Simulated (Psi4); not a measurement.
**CH5BN (SMILES B[N]C): a chain of runs**

We compute a geometry optimisation (doublet CH5BN, UPBE0/def2-SVPD), then the energy (singlet CH5BN+, PBE0/def2-SVPD), then a structure relaxation (singlet CH5BN+, PBE0/def2-SVPD), then a single-point energy (singlet CH5BN−, PBE0/def2-SVPD), then a geometry optimisation (singlet CH5BN−, PBE0/def2-SVPD) of CH5BN. 

The calculation is run with Psi4 1.11.

## 1. The molecule

CH5BN: 8 atoms, total charge 0, spin state doublet. As SMILES, `B[N]C`. Geometry: relaxed at PBE0-D4/def2-TZVP. The run starts from this shape.

Bond lengths: B1–N2 1.332 Å, N2–C3 1.390 Å, B1–H4 1.210 Å, B1–H5 1.203 Å, C3–H6 1.096 Å, C3–H7 1.096 Å, C3–H8 1.102 Å. Angles: B1–N2–C3 164.6°, N2–B1–H4 118.7°, N2–B1–H5 121.1°, N2–C3–H6 112.2°, N2–C3–H7 112.2°, N2–C3–H8 109.0°, H4–B1–H5 120.3°, H6–C3–H7 109.2°, H6–C3–H8 107.0°, H7–C3–H8 107.0°.

## 2. A geometry optimisation at UPBE0/def2-SVPD (density fitting) (run 1)

ch5bn.xyz

```xyz
8
CH5BN
B     -0.373900     1.096100    -0.965000
N      0.058500     0.275600    -0.008700
C      0.339600    -0.835900     0.776800
H     -1.007800     0.632300    -1.885400
H     -0.143000     2.276400    -0.921600
H     -0.096400    -0.755000     1.778600
H      1.416200    -1.018200     0.865300
H     -0.101000    -1.728600     0.304400
```

run.py

```python
import psi4

psi4.set_memory('1600 MB')
psi4.set_num_threads(1)
psi4.set_output_file('run.log', False)

with open('ch5bn.xyz') as f:
    atoms = ''.join(f.readlines()[2:])
molecule = psi4.geometry('0 2\n' + atoms + 'symmetry c1')

psi4.set_options({
    'basis': 'def2-SVPD',
    'reference': 'uks',
})

E = psi4.optimize('pbe0')
print(f'pbe0 energy: {E:.10f} Eh')
molecule.save_xyz_file('final.xyz', False)
```

Run with:

```console
$ python run.py
```

run.log:

```text
WARNING  [psi4.optking:38] Some dependencies such as QCElemental have not yet finished migration to pydantic v2. If issues are encountered please downgrade pydantic or upgrade QCElemental as appropriate
    			-----------------------------------------

    			 OPTKING 3.0: for geometry optimizations

    			        with contributions from

    			-----------------------------------------

		 -- Optimization Parameters --
	GEOM_MAXITER                   =              50
	ALG_GEOM_MAXITER               =              50
	PRINT                          =               1
	OPT_TYPE                       =             MIN
	STEP_TYPE                      =             RFO
	PROGRAM                        =            PSI4
	STEEPEST_DESCENT_TYPE          =         OVERLAP
	CONJUGATE_GRADIENT_TYPE        =        FLETCHER
	OPT_COORDINATES                =        INTERNAL
	RFO_FOLLOW_ROOT                =           False
	RFO_ROOT                       =               0
	ACCEPT_SYMMETRY_BREAKING       =           False
	DYNAMIC_LVL                    =               0
	DYNAMIC_LVL_MAX                =               0
	IRC_STEP_SIZE                  =             0.2
	IRC_DIRECTION                  =         FORWARD
	IRC_POINTS                     =              20
	IRC_MODE                       =          NORMAL
	IRC_CONVERGENCE                =            -0.7
	INTRAFRAG_STEP_LIMIT           =             0.5
	INTRAFRAG_STEP_LIMIT_MIN       =           0.001
	INTRAFRAG_STEP_LIMIT_MAX       =             1.0
	INTERFRAG_STEP_LIMIT           =             0.5
	INTERFRAG_STEP_LIMIT_MIN       =           0.001
	INTERFRAG_STEP_LIMIT_MAX       =             1.0
	ENSURE_BT_CONVERGENCE          =           False
	SIMPLE_STEP_SCALING            =           False
	CONSECUTIVE_BACKSTEPS          =               0
	RFO_NORMALIZATION_MAX          =             100
	RSRFO_ALPHA_MAX                =     100000000.0
	PRINT_TRAJECTORY_XYZ_FILE      =           False
	WRITE_TRAJECTORY               =           False
	FROZEN_DISTANCE                =
	FROZEN_BEND                    =
gradient() will perform analytic gradient computation.

   => Loading Basis Set <=

    Name: DEF2-SVPD
    Role: ORBITAL
    Keyword: BASIS

         ---------------------------------------------------------
                                   SCF
                              UKS Reference
                        1 Threads,   1525 MiB Core
         ---------------------------------------------------------

  ==> Geometry <==

    Molecular point group: c1
    Full point group: C1

    Geometry (in Angstrom), charge = 0, multiplicity = 2:

       Center              X                  Y                   Z               Mass
    ------------   -----------------  -----------------  -----------------  -----------------
         B           -0.394030853031     0.970111504847    -0.934518314418    11.009305360000
         N            0.038369146969     0.149611504847     0.021781685582    14.003074004430
         C            0.319469146969    -0.961888495153     0.807281685582    12.000000000000
[... 4 lines of this table left out ...]
         H           -0.121130853031    -1.854588495153     0.334881685582     1.007825032230

  Running in c1 symmetry.

  Rotational constants: A =      2.97079  B =      0.28018  C =      0.26918 [cm^-1]
  Rotational constants: A =  89062.16943  B =   8399.63855  C =   8069.94029 [MHz]
  Nuclear repulsion =   63.858645311702894

  Charge       = 0
  Multiplicity = 2
  Electrons    = 23
  Nalpha       = 12
  Nbeta        = 11

  ==> Algorithm <==

  SCF Algorithm Type is DF.
  DIIS enabled.
  MOM disabled.
  Fractional occupation disabled.
  Guess Type is SAD.
  Energy threshold   = 1.00e-08
  Density threshold  = 1.00e-08
  Integral threshold = 1.00e-12

  ==> Primary Basis <==

  Basis Set: DEF2-SVPD
    Blend: DEF2-SVPD
    Number of shells: 44
    Number of basis functions: 100
    Number of Cartesian functions: 106
    Spherical Harmonics?: true
    Max angular momentum: 2

  ==> DFT Potential <==

   => LibXC <=

    Version 7.1.2

   => Composite Functional: PBE0 <=

    PBE0 Hyb-GGA Exchange-Correlation Functional

    Deriv               =              1
    GGA                 =           TRUE
    Meta                =          FALSE

    Exchange Hybrid     =           TRUE
    MP2 Hybrid          =          FALSE

   => Exchange Functionals <=

    0.7500   Perdew, Burke & Ernzerhof

   => Exact (HF) Exchange <=

    0.2500               HF

   => Correlation Functionals <=

    1.0000   Perdew, Burke & Ernzerhof

   => LibXC Density Thresholds  <==

    XC_HYB_GGA_XC_PBEH:  1.00E-15

   => Molecular Quadrature <=

    Radial Scheme          =       TREUTLER
    Pruning Scheme         =           NONE
    Nuclear Scheme         =       TREUTLER

    Blocking Scheme        =         OCTREE
    BS radius alpha        =              1
    Pruning alpha          =              1
    Radial Points          =             75
    Spherical Points       =            302
    Total Points           =         174377
    Total Blocks           =           1357
    Max Points             =            256
    Max Functions          =            100
    Weights Tolerance      =       1.00E-15

   => Loading Basis Set <=

    Name: (DEF2-SVPD AUX)
    Role: JKFIT
    Keyword: DF_BASIS_SCF

  ==> Integral Setup <==

  DFHelper Memory: AOs need 0.026 GiB; user supplied 0.656 GiB.
  SCF_SUBTYPE=INCORE selected. In-core MEM_DF algorithm will be used.
  Using in-core AOs.

  ==> MemDFJK: Density-Fitted J/K Matrices <==

[... 127 lines left out ...]
	Measures of convergence in internal coordinates in au.
[... 198 lines left out ...]
	Current energy:      -120.4331492107
[... 38 lines left out ...]
	   Step    Total Energy     Delta E     Max Force     RMS Force      Max Disp      RMS Disp
[... 225 lines left out ...]
	                                 ==> Convergence Check <==
[... 8 lines left out ...]
	  Convergence Criteria     1.00e-06 *    3.00e-04 *             o    1.20e-03 *             o
[... 225 lines left out ...]
	Measures of convergence in internal coordinates in au.
[... 198 lines left out ...]
	Current energy:      -120.4331696395
[... 38 lines left out ...]
	   Step    Total Energy     Delta E     Max Force     RMS Force      Max Disp      RMS Disp
[... 225 lines left out ...]
	                                 ==> Convergence Check <==
[... 8 lines left out ...]
	  Convergence Criteria     1.00e-06 *    3.00e-04 *             o    1.20e-03 *             o
[... 225 lines left out ...]
	Measures of convergence in internal coordinates in au.
[... 198 lines left out ...]
	Current energy:      -120.4331779443
[... 38 lines left out ...]
	   Step    Total Energy     Delta E     Max Force     RMS Force      Max Disp      RMS Disp
[... 25 lines left out ...]
	Measures of convergence in internal coordinates in au. (Any backward steps not shown.)
[... 207 lines left out ...]
                           Total Energy        Delta E     RMS |[F,P]|
[... 3 lines left out ...]
   @DF-UKS iter   2:  -120.43317489391926    1.25582e-06   2.36091e-05 DIIS
[... 2 lines left out ...]
   @DF-UKS iter   5:  -120.43317774919849   -4.72214e-09   3.66162e-07 DIIS
[... 2 lines left out ...]
   @DF-UKS iter   8:  -120.43317775009129   -7.16227e-12   6.20144e-09 DIIS
[... 10 lines left out ...]
   @S^2 Expected:                7.500000000E-01
[... 2 lines left out ...]
   @S   Observed:                5.000000000E-01
[... 46 lines left out ...]
    Nuclear Repulsion Energy =             63.6240984409255788
[... 2 lines left out ...]
    DFT Exchange-Correlation Energy =     -13.6830336256011709
[... 2 lines left out ...]
    Total Energy =                       -120.4331777500912892
[... 25 lines left out ...]
 Dipole Z            :         -0.7468885            1.2352305            0.4883420
[... 156 lines left out ...]
	Measures of convergence in internal coordinates in au.
[... 142 lines left out ...]
    Weights Tolerance      =       1.00E-15
[... 65 lines left out ...]
   @DF-UKS iter   1:  -120.43317787691254   -1.22222e-04   2.90436e-06 DIIS
[... 2 lines left out ...]
   @DF-UKS iter   4:  -120.43317794407864   -2.89194e-09   1.50193e-07 DIIS
[... 2 lines left out ...]
   @DF-UKS iter   7:  -120.43317794431729   -2.41585e-12   8.16166e-09 DIIS
[... 10 lines left out ...]
   @S^2 Expected:                7.500000000E-01
[... 2 lines left out ...]
   @S   Observed:                5.000000000E-01
[... 46 lines left out ...]
    Nuclear Repulsion Energy =             63.6246106926232784
[... 2 lines left out ...]
    DFT Exchange-Correlation Energy =     -13.6830522516007722
[... 2 lines left out ...]
    Total Energy =                       -120.4331779443172934
[... 22 lines left out ...]
 L = 1.  Multiply by 2.5417464519 to convert [e a0] to [Debye]
 Dipole X            :         -0.2178944            0.4017550            0.1838605
 Dipole Y            :          1.3525039           -1.9913700           -0.6388660
 Dipole Z            :         -0.7498768            1.2386931            0.4888163
 Magnitude           :                                                    0.8251642

 ------------------------------------------------------------------------------------

	total time  =         11 seconds =       0.18 minutes

         ------------------------------------------------------------
                                   SCF GRAD
         ------------------------------------------------------------

  ==> Geometry <==

    Molecular point group: c1
    Full point group: C1

    Geometry (in Angstrom), charge = 0, multiplicity = 2:

       Center              X                  Y                   Z               Mass
    ------------   -----------------  -----------------  -----------------  -----------------
         B           -0.391856217948     0.980759611802    -0.933633100614    11.009305360000
         N            0.024943859755     0.128884734759     0.004875907156    14.003074004430
         C            0.327877598118    -0.955612317445     0.819657380587    12.000000000000
[... 4 lines of this table left out ...]
         H           -0.100046669440    -1.876700482290     0.374735235654     1.007825032230

  Nuclear repulsion =   63.624610692623278

  ==> Basis Set <==

  Basis Set: DEF2-SVPD
    Blend: DEF2-SVPD
    Number of shells: 44
    Number of basis functions: 100
    Number of Cartesian functions: 106
    Spherical Harmonics?: true
    Max angular momentum: 2

  ==> DFJKGrad: Density-Fitted SCF Gradients <==

    Gradient:                    1
    J tasked:                  Yes
    K tasked:                  Yes
    wK tasked:                  No
    Integrals threads:           1
    Memory [MiB]:             1144
    Schwarz Cutoff:          1E-12
    Fitting Condition:       1E-10

   => Auxiliary Basis Set <=

  Basis Set: (DEF2-SVPD AUX)
    Blend: DEF2-UNIVERSAL-JKFIT
    Number of shells: 105
    Number of basis functions: 317
    Number of Cartesian functions: 371
    Spherical Harmonics?: true
    Max angular momentum: 4

  ==> DFT Potential <==

   => LibXC <=

    Version 7.1.2

   => Composite Functional: PBE0 <=

    PBE0 Hyb-GGA Exchange-Correlation Functional

    Deriv               =              1
    GGA                 =           TRUE
    Meta                =          FALSE

    Exchange Hybrid     =           TRUE
    MP2 Hybrid          =          FALSE

   => Exchange Functionals <=

    0.7500   Perdew, Burke & Ernzerhof

   => Exact (HF) Exchange <=

    0.2500               HF

   => Correlation Functionals <=

    1.0000   Perdew, Burke & Ernzerhof

   => LibXC Density Thresholds  <==

    XC_HYB_GGA_XC_PBEH:  1.00E-15

   => Molecular Quadrature <=

    Radial Scheme          =       TREUTLER
    Pruning Scheme         =           NONE
    Nuclear Scheme         =       TREUTLER

    Blocking Scheme        =         OCTREE
    BS radius alpha        =              1
    Pruning alpha          =              1
    Radial Points          =             75
    Spherical Points       =            302
    Total Points           =         174426
    Total Blocks           =           1367
    Max Points             =            256
    Max Functions          =            100
    Weights Tolerance      =       1.00E-15

  -Total Gradient:
     Atom            X                  Y                   Z
    ------   -----------------  -----------------  -----------------
       1        0.000022980267    -0.000039484113     0.000054341284
       2       -0.000030455586     0.000074585316    -0.000050259424
       3        0.000023586416    -0.000094635250     0.000055180874
[... 4 lines of this table left out ...]
       8        0.000001232300     0.000014293235    -0.000003327418

	total time  =          3 seconds =       0.05 minutes

    			-----------------------------------------

    			 OPTKING 3.0: for geometry optimizations

    			        with contributions from

    			-----------------------------------------

	                            ===> Fragment 1 <==

	 Z (Atomic Numbers)          Masses                          Geom
	       5.000000            11.009305         -0.74050093  1.85336706 -1.76431086
	       7.000000            14.003074          0.04713706  0.24355685  0.00921413
	       6.000000            12.000000          0.61959886 -1.80584556  1.54892797
[... 4 lines of this table left out ...]
	       1.000000             1.007825         -0.18906081 -3.54644993  0.70814696

	 - Coordinate -           - BOHR/RAD -       - ANG/DEG -
	 R(1,2)           =         2.521359           1.334246
	 R(1,4)           =         2.305001           1.219754
	 R(1,5)           =         2.295672           1.214818
[... 18 lines of this table left out ...]
	 D(3,2,1,5)       =        -3.137775        -179.781289

	        --- Internal Coordinate Step in ANG or DEG, aJ/ANG or AJ/DEG ---
	-------------------------------------------------------------------------------
	           Coordinate      Previous         Force          Change          New
	           ----------      --------        ------          ------        ------
	               R(1,2)       1.33425        0.00021        0.00003       1.33428
	               R(1,4)       1.21975       -0.00001       -0.00001       1.21974
	               R(1,5)       1.21482        0.00000        0.00001       1.21483
[... 18 lines of this table left out ...]
	           D(3,2,1,5)    -179.78129       -0.00000       -0.00937    -179.79066
	-------------------------------------------------------------------------------

	                                 ==> Convergence Check <==

	Measures of convergence in internal coordinates in au.

	Criteria marked as inactive (o), active & met (*), and active & unmet ( ).

	----------------------------------------------------------------------------------------------
	   Step    Total Energy     Delta E     Max Force     RMS Force      Max Disp      RMS Disp
	----------------------------------------------------------------------------------------------
	  Convergence Criteria     1.00e-06 *    3.00e-04 *             o    1.20e-03 *             o
	----------------------------------------------------------------------------------------------
	     8    -120.43317794   -1.94e-07 *    7.00e-05 *    2.05e-05 o    6.68e-04 *    2.05e-04 o  ~
	----------------------------------------------------------------------------------------------

Next Geometry in Ang
	Fragment 1 (Ang)

	    B  -0.3919216311   0.9807259578  -0.9338211113
	    N   0.0247169202   0.1285456078   0.0045288296
	    C   0.3278589679  -0.9555333460   0.8195940617
[... 4 lines of this table left out ...]
	    H  -0.0999055440  -1.8769209769   0.3750837879

    Final optimized geometry and variables:
    Molecular point group: c1
    Full point group: C1

    Geometry (in Angstrom), charge = 0, multiplicity = 2:

    B           -0.391856217948     0.980759611802    -0.933633100614
    N            0.024943859755     0.128884734759     0.004875907156
    C            0.327877598118    -0.955612317445     0.819657380587
[... 4 lines of this table left out ...]
    H           -0.100046669440    -1.876700482290     0.374735235654
```

On the terminal:

```text
Optimizer: Optimization complete!
pbe0 energy: -120.4331779443 Eh
```

It took 2.2 min on 1 thread of AMD EPYC 7R43 (Zen 3), shared host; peak memory 0.75 GiB.

Step by step:

| step | energy from the first frame kept (eV) | largest force (eV/Å) |
| --- | --- | --- |
| 0 | 0.0000 | 0.2506 |
| 1 | -0.0055 | 0.0506 |
| 2 | -0.0057 | 0.0356 |
| 3 | -0.0060 | 0.0459 |
| 4 | -0.0061 | 0.0462 |
| 5 | -0.0062 | 0.0252 |
| 6 | -0.0063 | 0.0109 |
| 7 | -0.0063 | 0.0058 |

After the run. Bond lengths: B1–N2 1.334 Å, N2–C3 1.390 Å, B1–H4 1.220 Å, B1–H5 1.215 Å, C3–H6 1.103 Å, C3–H7 1.103 Å, C3–H8 1.109 Å. Angles: B1–N2–C3 168.1°, N2–B1–H4 119.3°, N2–B1–H5 121.1°, N2–C3–H6 112.3°, N2–C3–H7 112.3°, N2–C3–H8 109.2°, H4–B1–H5 119.6°, H6–C3–H7 109.2°, H6–C3–H8 106.8°, H7–C3–H8 106.8°.

## 3. The singlet cation: a single-point energy at PBE0/def2-SVPD (density fitting) (run 2)

ch5bn.py

```python
import psi4

psi4.set_memory(1600000000)
psi4.set_num_threads(1)
psi4.set_output_file('output.dat', False)

m = psi4.geometry("""
1 1
B     -0.70245844     2.09145061    -1.82191330
N      0.08517941     0.48164017    -0.04838833
C      0.65763981    -1.56776215     1.49132650
H     -1.91896964     1.29327376    -3.60966036
H     -0.22860017     4.33350672    -1.68496485
H     -0.16648298    -1.37832466     3.39665421
H      2.71198754    -1.87769991     1.66159650
H     -0.15101935    -3.30836620     0.65054578
units bohr
symmetry c1
""")

psi4.set_options({
    'basis': 'def2-SVPD',
    'reference': 'rks',
})

e, wfn = psi4.energy("PBE0", return_wfn=True)
print(f'PBE0 energy: {e:.10f} Eh')
```

Run with:

```console
$ python ch5bn.py
```

output.dat (excerpt; [...] marks lines left out):

```text
[...]
  Running in c1 symmetry.
[...]
  Nuclear repulsion =   63.624611998078009
[...]
  Multiplicity = 1
[...]
  Nalpha       = 11
  Nbeta        = 11
[...]
    Number of basis functions: 100
[...]
   @DF-RKS iter   1:  -120.01743852699096   -2.43245e-01   3.67364e-03 ADIIS/DIIS
[...]
   @DF-RKS iter   8:  -120.08762396918237   -1.67529e-07   6.69446e-07 DIIS
[...]
    Orbital Energies [Eh]
    ---------------------
    Doubly Occupied:
       1A    -14.750541     2A    -10.528979     3A     -7.056872
       4A     -1.187847     5A     -0.966515     6A     -0.792876
       7A     -0.720773     8A     -0.712052     9A     -0.688032
      10A     -0.627246    11A     -0.561258
[...]
  @DF-RKS Final Energy:  -120.08762396918237
   => Energetics <=
    Nuclear Repulsion Energy =             63.6246119980780094
    One-Electron Energy =                -280.6585587320305422
    Two-Electron Energy =                 110.3453893869364748
    DFT Exchange-Correlation Energy =     -13.3990666221663268
    Empirical Dispersion Energy =           0.0000000000000000
    VV10 Nonlocal Energy =                  0.0000000000000000
    Total Energy =                       -120.0876239691823741
[...]
```

On the terminal:

```text
PBE0 energy: -120.0876239692 Eh
```

Run time: 11 s. Hardware: 1 thread of AMD EPYC 7R43 (Zen 3), shared host; peak memory 0.7 GiB.

(Continued in part 2 of 3.)
